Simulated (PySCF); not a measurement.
# Assignment exercise: C3H5N3

Structure with atom numbers: `[CH3:1][c:2]1[cH:3][n:4][n:5][nH:6]1`. Hydrogens are named by the atom that carries them.

PySCF 2.14 calculation with J: B3LYP/pcJ-1 (spin–dipole term only in couplings to heteroatoms), coordinates at the PBE0-D3(BJ)/def2-SVP level and GIAO KT2/pcSseg-2 shieldings; single conformer, no solvent, relativity neglected, fast rotation and ring inversion assumed for equivalent nuclei.

Shifts are taken against calculated references (same method and geometry level): 13C (σ = 182.28 ppm) and 1H (σ = 31.18 ppm) against TMS.

Question: Assign these signals to the numbered atoms. 13C{1H} NMR (computed): δ 129.1, 127.8, 8.8.

Answer: 
129.1 → C3, aromatic CH next to a ring nitrogen
127.8 → C2, substituted aromatic carbon next to a ring nitrogen
8.8 → C1, methyl carbon on an aromatic ring: a saturated carbon with 1 carbon neighbour and no heteroatom attached

C3 and C2 lie closer than the usual error of such a calculation, so a measured spectrum could show them in the other order.

Question: Assign these signals to the numbered atoms. 1H NMR (300 MHz, computed): δ 10.49 (br s, 1H), 7.28 (q, J = 1.1 Hz, 1H), 2.37 (d, J = 1.1 Hz, 3H).

Answer: 
| δ (ppm) | atoms | environment | reason |
| --- | --- | --- | --- |
| 10.49 | H(N6) | hydrogen on a pyrrole-type ring nitrogen | exchangeable, gas-phase position |
| 7.28 | H(C3) | hydrogen on an aromatic CH next to a ring nitrogen | ring-current deshielding |
| 2.37 | H(C1) | hydrogen on a methyl carbon on an aromatic ring | benzylic-type position, deshielded by the ring |

OH/NH shifts are gas-phase values; hydrogen bonding in solution moves them, usually downfield. Multiplet labels drop couplings under 1 Hz and merge nearly equal ones. Shifts are as computed. Against solution values, carbons near 30 ppm lie about +3 ppm off and those near 130 ppm about -1 ppm. Of 1309 compounds with measured shifts, 239 miss one by over three times the rms of a fit or turn the order of signals round; such compounds aren't used in these exercises.

Wall time of the runs with 11 atoms in the input: B3LYP/pcJ-1 indirect spin-spin coupling, 30 s; KT2/pcSseg-2 NMR shielding, 50 s. They ran on one thread of Arm Neoverse V1. Each time covers all that its run computed. The hosts were shared with other jobs, which can slow a run.
